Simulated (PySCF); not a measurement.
PySCF input:

```python
from pyscf import gto, scf, dft

mol = gto.M(
    atom='''
    O    -1.04654174   -0.38868140   -0.00062933
    C    -0.01375265    0.43909737    0.00455308
    O     1.14788679    0.22368781   -0.00139048
    H    -0.72824441   -1.31463559   -0.01116004
    ''',
    basis='def2-tzvpd',
    charge=0,
    spin=1,
    verbose=4,
)

mf = dft.UKS(mol, xc='tpssh').density_fit(auxbasis='def2-universal-jkfit')
mf.grids.level = 3
mf.conv_tol = 1e-9
mf.max_cycle = 100
mf.max_memory = 1500
mf.kernel()
if not mf.converged:
    mf = mf.newton()
    mf.kernel(mf.make_rdm1())
for _ in range(2):
    mo, _, stable, _ = mf.stability(return_status=True)
    if stable:
        break
    mf.kernel(mf.make_rdm1(mo, mf.mo_occ))
mf.analyze()
```

Q: What final total energy does it print?

A: -189.18008 Eh (TPSSh/def2-TZVPD).

It need not be the lowest isomer of its formula.
